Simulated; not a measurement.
Rock-salt SrSe, treated with PBEsol (PAW).

A relaxed, unreconstructed slab of the (110) face has 16 atoms, two equal faces of 27.150 Å² each and an energy of -71361.9290 eV. A bulk cell of 4 atoms with the same orientation and in-plane k mesh has -17841.1566 eV. Energies are extrapolated to zero smearing.

Run with plane-wave cutoff 500 eV, 6×6×1 k mesh (along the axes of the cell as run), gaussian smearing 0.02 eV, scalar-relativistic PAW data made under PBE.

Worked out: γ = (E_slab − N E_bulk per atom)/2A = [-71361.9290 − 16 × (-17841.1566/4)]/(2 × 27.150) = 0.0497 eV/Å². With 16.022 J/m² per eV/Å² this is 0.80 J/m², or 1.35 eV per surface cell and face.
